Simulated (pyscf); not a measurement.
Optimised with ωB97X-D3(BJ)/def2-SVP in PySCF.

Problem. For the elementary gas-phase step H₂N–AlH–OH + hydrogen (H₂) → H₂N–AlH₂ + water (H₂O) (singlet surface; Al–O, H–H broken, Al–H, H–O formed), what barrier and reaction energy does HF/def2-TZVP give, measured from the separated reactants?

Solution. ΔE‡ = 1.63 eV, ΔE = +1.14 eV. ωB97M-D3(BJ)/def2-TZVP gives 1.14 eV and +1.22 eV. Zero-point energy shifts the barrier by +0.12 eV. It is a four-centre exchange, with an imaginary mode of 1258i cm⁻¹. On the product side the descent ends in an adduct with a Al–O contact, 0.75 eV under the separated species and 0.64 eV under the saddle at ωB97X-D3(BJ)/def2-TZVP. What is counted as broken (Al–O) persists as a longer contact in the product adduct; parting that adduct is a step of its own. At the saddle there is also a short Al–H contact that neither side keeps. The same reactants have a lower exit, to HO–AlH₂ + NH₃ (barrier +0.91 eV at ωB97M-D3(BJ)/def2-TZVP, against +1.14 eV here). One saddle was located; it need not be the lowest between these sides.
